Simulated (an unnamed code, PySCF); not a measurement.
Species: sum formula BNH2F (charge 0, doublet). It need not be the lowest isomer of its formula. 
Geometry from a B3LYP-D3(BJ)/def2-TZVP (unnamed code) optimisation:
SMILES: [NH]BF
```xyz
5

B     -0.3380     0.0907    -0.2603
F      0.1698     1.0668     0.4915
H     -1.2966     0.3183    -0.9451
N      0.1203    -1.2294    -0.1846
H      0.6159    -1.7671    -0.8846
```
Charge 0, spin multiplicity 2.


Wanted: enthalpy of formation at 298 K (from the atomisation energy, B3LYP-D3(BJ)/def2-TZVP harmonic zero-point and thermal terms from PySCF, and the atoms' enthalpies of formation in the G2/97 table, which holds older values for B and Si; no spin-orbit terms, and no core term in the frozen-core levels), in kcal/mol. Valence correlation only, unless marked. UHF or UKS for open shells. No spin-orbit coupling. Non-relativistic. The coupled-cluster limit lacks core correlation, which all-electron functionals hold. Basis-set limits of correlation are two-point, X^-3; Hartree-Fock from the larger set. [CCSD(T)-MP2]/basis is that difference in the basis named.

```json
[
 {"level": "PBE-D3(BJ)/def2-TZVPD", "program": "unnamed code + dftd3", "enthalpy of formation at 298 K (kcal/mol)": "-63.8"},
 {"level": "BLYP-D4/def2-TZVPD", "program": "unnamed code + dftd4", "enthalpy of formation at 298 K (kcal/mol)": "-57.5"},
 {"level": "BLYP/def2-TZVPD", "program": "unnamed code", "enthalpy of formation at 298 K (kcal/mol)": "-55.1"},
 {"level": "BP86-D3(BJ)/def2-TZVPD", "program": "PySCF + dftd3", "enthalpy of formation at 298 K (kcal/mol)": "-67.3"}
]
```

Question: Estimate the value at RI-MP2/CBS(aug-cc-pVTZ,aug-cc-pVQZ)+[CCSD(T)-MP2]/aug-cc-pVTZ as computed with the unnamed code.

Answer: -45.7 kcal/mol, so BP86-D3(BJ)/def2-TZVPD differs from it by -21.6 kcal/mol.
